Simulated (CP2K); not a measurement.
# RM1 run of CSF3 (SMILES FC(F)(F)[S])

What is the energy change on altering one bond length of CSF3 at RM1? 

Program for the calculation: CP2K 2026.2.

2 further runs of the same task are left out: 2 set aside as unsound or not needed.

## 1. The structure to begin with

CSF3: 5 atoms, total charge 0, spin state doublet. SMILES: `FC(F)(F)[S]`. Geometry: relaxed at PBE0-D4/def2-TZVP.

Bond lengths: F1–C2 1.331 Å, C2–F3 1.334 Å, C2–F4 1.331 Å, C2–S5 1.803 Å. Angles: F1–C2–F3 108.3°, F1–C2–F4 107.1°, F1–C2–S5 112.5°, F3–C2–F4 108.4°, F3–C2–S5 107.9°, F4–C2–S5 112.5°.

## 2. Energy and forces at RM1

The input, molecule.pdb:

```
HETATM    1 F    MOL A   1       0.248   0.105   1.332  1.00  0.00           F
HETATM    2 C    MOL A   1       0.017  -0.077   0.034  1.00  0.00           C
HETATM    3 F    MOL A   1      -1.219  -0.558  -0.109  1.00  0.00           F
HETATM    4 F    MOL A   1       0.878  -0.999  -0.391  1.00  0.00           F
HETATM    5 S    MOL A   1       0.126   1.456  -0.908  1.00  0.00           S
END
```

The input, gas.inp:

```
&FORCE_EVAL
    METHOD QUICKSTEP
    &DFT
        MULTIPLICITY 2
        SPIN_POLARIZED T
        &QS
            METHOD RM1
            EPS_DEFAULT 1.0E-10
            &SE
                &COULOMB
                    CUTOFF [angstrom] 50
                    RC_RANGE [angstrom] 0
                &END
                &EXCHANGE
                    CUTOFF [angstrom] 50
                    RC_RANGE [angstrom] 0
                &END
            &END
        &END
        &POISSON
            PERIODIC NONE
            POISSON_SOLVER ANALYTIC
        &END
        &SCF
            SCF_GUESS ATOMIC
            EPS_SCF 1.0E-06
            MAX_SCF 100
            &DIAGONALIZATION
                ALGORITHM STANDARD
            &END
            &MIXING
                METHOD DIRECT_P_MIXING
                ALPHA 0.4
            &END
        &END
        &PRINT
            &MOMENTS
                PERIODIC F
                REFERENCE COM
                MAX_MOMENT 1
            &END
            &MO ON
                ENERGIES T
                OCCUPATION_NUMBERS T
                NDIGITS 6
                &EACH
                    QS_SCF 0
                &END
                ADD_LAST NUMERIC
            &END
            &HIRSHFELD OFF
            &END
        &END
    &END
    &SUBSYS
        &CELL
            ABC 18.1 18.5 18.2
            PERIODIC NONE
        &END
        &TOPOLOGY
            COORD_FILE_NAME molecule.pdb
            COORD_FILE_FORMAT PDB
            CONN_FILE_FORMAT OFF
            &CENTER_COORDINATES
            &END
        &END
    &END
    &PRINT
        &FORCES ON
        &END
    &END
&END
&GLOBAL
    PROJECT_NAME gas
    RUN_TYPE ENERGY_FORCE
    PRINT_LEVEL MEDIUM
&END
```

Run with:

```sh
$ OMP_NUM_THREADS=1 cp2k.psmp gas.inp > gas.out
```

The log of the run:

```text
CP2K| version string:                                       CP2K version 2026.2
[...]
 GLOBAL| Method name                                                        CP2K
[...]
 GLOBAL| Run type                                                   ENERGY_FORCE
[...]
                             - Atoms:                                          5
[...]
                             - Spherical basis functions:                     20
[...]
 Number of electrons:                                                         16
[...]
     1 P_Mix/Diag. 0.40E+00    0.0     0.65579642       -60.9744621307 -6.10E+01
[...]
    17 DIIS/Diag.  0.32E-06    0.0     0.00000081       -65.2130158510 -7.99E-12
  *** SCF run converged in    17 steps ***
  Core-core repulsion energy [eV]:                           2492.43231796959753
  Core Hamiltonian energy [eV]:                             -2990.96916915524889
  Two-electron integral energy [eV]:                        -2551.99911115725581
  Electronic energy [eV]:                                   -4266.96872473387702
  Total energy [eV]:                                        -1774.53640676427972
  Atomic reference energy [eV]:                              1769.78790079724558
  Heat of formation [kcal/mol]:                              -109.50315765876353
[...]
 SE_DIPOLE| Moment [Debye]         -0.14296809      -1.09555884       0.64991201
 SE_DIPOLE| Derivative [a.u.]       0.00000000       0.00000000       0.00000000
 ENERGY| Total FORCE_EVAL ( QS ) energy [hartree]            -65.213015850965462
 FORCES| Atomic forces [hartree/bohr]
 FORCES|   Atom     x               y               z               |f|
 FORCES|      1 -9.17400992E-04 -9.55518361E-03  1.35940514E-02   1.66415562E-02
 FORCES|      2 -9.69283331E-04  8.08687802E-03 -5.81846027E-03   1.00095747E-02
 FORCES|      3 -5.66189286E-03 -1.64409160E-02  8.35295712E-03   1.92907398E-02
 FORCES|      4  2.40396183E-03 -1.57433560E-02  3.58153566E-03   1.63235930E-02
 FORCES|      5  5.14461535E-03  3.36525776E-02 -1.97100839E-02   3.93376468E-02
 FORCES| Sum    -4.71844785E-16 -3.33066907E-16 -8.88178420E-16
 FORCES| Total atomic force                                       1.05944890E-15
[...]
```

It took 0.84 s on 1 thread of Intel Xeon 6975P-C (Granite Rapids), shared host; peak memory 0.19 GiB.

## 3. The distorted shape, same level

The input, molecule.pdb:

```
HETATM    1 F    MOL A   1       0.237  -0.048   1.426  1.00  0.00           F
HETATM    2 C    MOL A   1       0.006  -0.230   0.128  1.00  0.00           C
HETATM    3 F    MOL A   1      -1.230  -0.712  -0.015  1.00  0.00           F
HETATM    4 F    MOL A   1       0.867  -1.152  -0.297  1.00  0.00           F
HETATM    5 S    MOL A   1       0.126   1.456  -0.908  1.00  0.00           S
END
```

The input, mol.inp:

```
&GLOBAL
 PROJECT_NAME mol
 RUN_TYPE ENERGY_FORCE
 PRINT_LEVEL MEDIUM
&END GLOBAL
&FORCE_EVAL
 METHOD QS
 &DFT
  CHARGE 0
  MULTIPLICITY 2
  UKS T
  &QS
   METHOD RM1
   EPS_DEFAULT 1.0E-10
   &SE
    &COULOMB
     CUTOFF [angstrom] 50
     RC_RANGE [angstrom] 0
    &END COULOMB
    &EXCHANGE
     CUTOFF [angstrom] 50
     RC_RANGE [angstrom] 0
    &END EXCHANGE
   &END SE
  &END QS
  &POISSON
   PERIODIC NONE
   POISSON_SOLVER ANALYTIC
  &END POISSON
  &SCF
   SCF_GUESS ATOMIC
   EPS_SCF 1.0E-06
   MAX_SCF 100
   &DIAGONALIZATION
    ALGORITHM STANDARD
   &END DIAGONALIZATION
   &MIXING
    METHOD DIRECT_P_MIXING
    ALPHA 0.4
   &END MIXING
  &END SCF
  ! extra output
  &PRINT
   &MOMENTS
    PERIODIC F
    REFERENCE COM
    MAX_MOMENT 1
   &END MOMENTS
   &MO ON
    ENERGIES T
    OCCUPATION_NUMBERS T
    NDIGITS 6
    &EACH
     QS_SCF 0
    &END EACH
    ADD_LAST NUMERIC
   &END MO
   &HIRSHFELD OFF
   &END HIRSHFELD
  &END PRINT
 &END DFT
 ! structure
 &SUBSYS
  ! box in angstrom
  &CELL
   ABC [angstrom] 18.1 18.6 18.3
   PERIODIC NONE
  &END CELL
  &TOPOLOGY
   COORD_FILE_NAME molecule.pdb
   COORD_FILE_FORMAT PDB
   CONN_FILE_FORMAT OFF
   &CENTER_COORDINATES
   &END CENTER_COORDINATES
  &END TOPOLOGY
 &END SUBSYS
 ! extra output
 &PRINT
  &FORCES ON
  &END FORCES
 &END PRINT
&END FORCE_EVAL
```

Run with:

```sh
$ OMP_NUM_THREADS=1 cp2k.psmp -i mol.inp > mol.out 2>&1
```

The log of the run:

```text
CP2K| version string:                                       CP2K version 2026.2
[...]
 GLOBAL| Method name                                                        CP2K
[...]
 GLOBAL| Run type                                                   ENERGY_FORCE
[...]
                             - Atoms:                                          5
[...]
                             - Spherical basis functions:                     20
[...]
 Number of electrons:                                                         16
[...]
     1 P_Mix/Diag. 0.40E+00    0.0     0.65827771       -61.0344815045 -6.10E+01
[...]
    17 DIIS/Diag.  0.33E-06    0.0     0.00000081       -65.2141655111 -2.12E-11
  *** SCF run converged in    17 steps ***
  Core-core repulsion energy [eV]:                           2446.36833275270101
  Core Hamiltonian energy [eV]:                             -2989.28862447636766
  Two-electron integral energy [eV]:                        -2463.29479776934886
  Electronic energy [eV]:                                   -4220.93602336104232
  Total energy [eV]:                                        -1774.56769060834131
  Atomic reference energy [eV]:                              1769.78790079724558
  Heat of formation [kcal/mol]:                              -110.22458029827224
[...]
 SE_DIPOLE| Moment [Debye]         -0.14376190      -0.99758425       0.58574240
 SE_DIPOLE| Derivative [a.u.]       0.00000000       0.00000000       0.00000000
 ENERGY| Total FORCE_EVAL ( QS ) energy [hartree]            -65.214165511131739
 FORCES| Atomic forces [hartree/bohr]
 FORCES|   Atom     x               y               z               |f|
 FORCES|      1 -2.11236518E-03 -3.37404241E-03  3.47085550E-04   3.99583749E-03
 FORCES|      2 -1.01220597E-03  3.43499688E-02 -2.27058471E-02   4.11885956E-02
 FORCES|      3  5.05206313E-03 -5.59727785E-03  5.40172254E-03   9.27531496E-03
 FORCES|      4 -2.87795529E-03 -2.23585805E-03  1.80293553E-03   4.06598873E-03
 FORCES|      5  9.50463302E-04 -2.31427905E-02  1.51541035E-02   2.76792157E-02
 FORCES| Sum     5.55111512E-17 -1.55431223E-15  2.22044605E-16
 FORCES| Total atomic force                                       1.57107346E-15
[...]
```

Run time: 0.88 s. Hardware: 1 thread of Intel Xeon 6975P-C (Granite Rapids), shared host; peak memory 0.18 GiB.

## 4. Results

Level: RM1.

```
                                                         quantity            value
                                        first shape: total energy     -65.21302 Eh
                                       first shape: dipole moment           1.28 D
                  first shape: HOMO energy (highest over α and β)        -10.61 eV
           first shape: heat of formation at this unrelaxed shape  -109.5 kcal/mol
                            first shape: largest force on an atom       2.023 eV/Å
                                    distorted shape: total energy     -65.21417 Eh
                                   distorted shape: dipole moment           1.17 D
              distorted shape: HOMO energy (highest over α and β)        -10.48 eV
       distorted shape: heat of formation at this unrelaxed shape  -110.2 kcal/mol
                        distorted shape: largest force on an atom       2.118 eV/Å
energy change with the C2–S5 bond stretched from 1.803 to 1.982 Å        -0.031 eV
```

**Reading.** With the C2–S5 bond stretched from 1.803 to 1.982 Å the energy falls by 0.03 eV (0.7 kcal/mol). The first shape isn't relaxed at this level, so the change isn't measured from a minimum. The largest force (first shape) is 2.02 eV/Å: the shape isn't a stationary point for this species at this level.
